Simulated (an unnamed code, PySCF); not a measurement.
## COS (SMILES O=C=S): values from several kinds of calculation

**Molecular properties.** Dipole moment: 0.79 D (B3LYP/def2-TZVPD, PySCF) [1]. Dipole moment: 0.78 D (HF/def2-TZVPD, PySCF) [1]. Dipole moment: 0.71 D (PBE/def2-TZVPD, PySCF) [1]. Highest occupied level: -8.44 eV (B3LYP/def2-TZVPD, PySCF) [1]. Highest occupied level: -11.45 eV (HF/def2-TZVPD, PySCF) [1]. Highest occupied level: -7.48 eV (PBE/def2-TZVPD, PySCF) [1]. Mean static polarisability: 34.4 bohr³ (B3LYP/def2-TZVPD, PySCF) [1]. Mean static polarisability: 33.2 bohr³ (HF/def2-TZVPD, PySCF) [1]. Mean static polarisability: 34.7 bohr³ (PBE/def2-TZVPD, PySCF) [1]. Orbital gap: 7.23 eV (B3LYP/def2-TZVPD, PySCF) [1]. Orbital gap: 12.78 eV (HF/def2-TZVPD, PySCF) [1]. Orbital gap: 5.55 eV (PBE/def2-TZVPD, PySCF) [1]. Atomisation energy: 335.7 kcal/mol (CCSD(T)/CBS(cc-pV(Q+d)Z,cc-pV(5+d)Z) + [CCSDT(Q) - CCSD(T)]/cc-pV(T+d)Z + [CCSDTQ - CCSDT(Q)]/cc-pV(D+d)Z + core + X2C, the unnamed code) [2].

[1] gas phase, geometry B3LYP-D3(BJ)/def2-TZVP. [2] electronic, to ground-state atoms. No spin-orbit coupling.

Read each number with its level of theory.
